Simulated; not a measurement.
For InSe (R3m, No. 160), PBE (plane waves, PAW) gives:

- lattice parameter a: 4.087 Å
- c axis length: 27.839 Å
- cohesive energy: 2.99 eV/atom

Question: What does r²SCAN (PAW) give for the same quantities?

Answer: 
- lattice constant a: 4.044 Å (drops by 1.1 %)
- lattice parameter c: 26.079 Å (shrinks by 6.3 %)
- cohesive energy: 3.14 eV/atom (goes up by 0.15 eV/atom)

Changes are worked out from the printed values.

Unless a cell is named, each level is at its own relaxed cell (PBE 33.57, r²SCAN 30.77 Å³/atom).

Levels without +SOC leave out spin–orbit coupling, which shifts energies and cells of such heavy elements.

Caveats: for a layered or molecular solid the relaxed cell lies over 5 % above the published volume, where the minimum can be shallow (PBE, r²SCAN); the cell comes from a level without a dispersion term, which matters for the spacing of layers, chains or molecules (PBE, r²SCAN). The program's density-functional and Hartree–Fock values are scalar-relativistic unless marked +SOC, with PAW data made under PBE.
